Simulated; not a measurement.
Geometry (Å), basis aug-cc-pVTZ:
```xyz
4

O      0.01545     0.72381    -0.07020
O     -0.01124    -0.72608    -0.04190
H      0.80570     0.89668     0.46138
H     -0.83939    -0.87856     0.43547
```

Output of a run of the program:

```
Functional definition: HF
integrals: 0.45 GiB planned
817 factors; integrals over basis functions are off by at most 8.4e-4 eV
mean field: 0.32 GiB planned
mean field evaluation 1: about -4091.6005 eV, gradient 2.2e1 eV
mean field evaluation 2: about -4091.6006 eV, gradient 2.2e1 eV
mean field evaluation 4: about -4093.2814 eV, gradient 1.7e0 eV
mean field evaluation 8: about -4093.3034 eV, gradient 5.4e-4 eV
mean field evaluation 16: about -4093.3034 eV, gradient 6.3e-4 eV
mean field evaluation 32: about -4093.3372 eV, gradient 1.0e0 eV
mean field evaluation 64: about -4093.3034 eV, gradient 1.0e-5 eV
mean field evaluation 96: about -4093.9651 eV, gradient 1.1e-3 eV
mean field evaluation 128: about -4092.7971 eV, gradient 4.0e-1 eV
mean field -4093.96508450 eV, -150.4504418660 hartree, gradient 1.9e-6 eV, S^2 0.802550; 6 other end points of the search recorded, 0 dependent functions left out
determinant -4093.96508450 eV, -150.4504418660 hartree, with singles and doubles -4106.78827510 eV, -150.9216854289 hartree
determinant -4093.30342366 eV, -150.4261262787 hartree, with singles and doubles -4106.98626139 eV, -150.9289612909 hartree
determinant -4092.79947464 eV, -150.4076064939 hartree, with singles and doubles -4105.69947043 eV, -150.8816725952 hartree
determinant -4093.96508450 eV, -150.4504418660 hartree, with singles and doubles -4106.73223600 eV, -150.9196260300 hartree
determinant -4093.30342366 eV, -150.4261262787 hartree, with singles and doubles -4106.90578534 eV, -150.9260038505 hartree
determinant -4093.96508450 eV, -150.4504418660 hartree, with singles and doubles -4106.90171129 eV, -150.9258541318 hartree
determinant -4093.30342366 eV, -150.4261262787 hartree, with singles and doubles -4106.90698888 eV, -150.9260480800 hartree
2 core orbitals not correlated
reference -4093.30342366 eV, -150.4261262787 hartree; 7, 6 occupied and 129, 130 virtual orbitals, 817 factors
second order -13.60833099 eV of doubles, -0.00000000 eV of singles
coupled cluster: 1.18 GiB planned
cycle   1  -13.05540821 eV  change    1.7e-1 eV  update   8.6e-2
cycle   2  -13.50653021 eV  change   -4.5e-1 eV  update   2.9e-2
cycle   3  -13.60324153 eV  change   -9.7e-2 eV  update   1.4e-2
cycle   4  -13.60195003 eV  change    1.3e-3 eV  update   4.3e-3
cycle   5  -13.60236181 eV  change   -4.1e-4 eV  update   2.1e-3
cycle   6  -13.60326369 eV  change   -9.0e-4 eV  update   1.1e-3
cycle   7  -13.60377382 eV  change   -5.1e-4 eV  update   4.7e-4
cycle   8  -13.60363004 eV  change    1.4e-4 eV  update   1.8e-4
cycle   9  -13.60351384 eV  change    1.2e-4 eV  update   7.9e-5
cycle  10  -13.60356376 eV  change   -5.0e-5 eV  update   2.9e-5
cycle  11  -13.60356713 eV  change   -3.4e-6 eV  update   1.2e-5
coupled cluster: 1.19 GiB planned
perturbative correction -0.64588373 eV, -0.0237357893 hartree
WARN: these amplitudes may be one of several solutions (largest doubles amplitude 0.07, level shift 1.43 eV)
Total energy: -4107.55287451 eV, -150.9497839390 hartree
```

### Question
Write an input that produces this run.

### Answer
Several could match; the one computed here: 
Input:
```yaml
crystal:
  periodic: [false, false, false]
  atoms:
    - {symbol: O, position_ang: [0.01545466, 0.72381182, -0.07020381]}
    - {symbol: O, position_ang: [-0.01124373, -0.72607760, -0.04190313]}
    - {symbol: H, position_ang: [0.80569804, 0.89668240, 0.46138431]}
    - {symbol: H, position_ang: [-0.83938551, -0.87855617, 0.43547118]}
basis:
  gaussian:
    orbitals: aug-cc-pVTZ
total_charge: 1
magnetization: {spin_polarized: true, initial_magnetization: 1}
correlation: {method: ccsd_t, electrons: outside_noble_gas}
```

This state (charge 1, doublet) is run at the relaxed geometry of the species with charge 0 and multiplicity 1.

The program attaches cautions to this result: other roots.
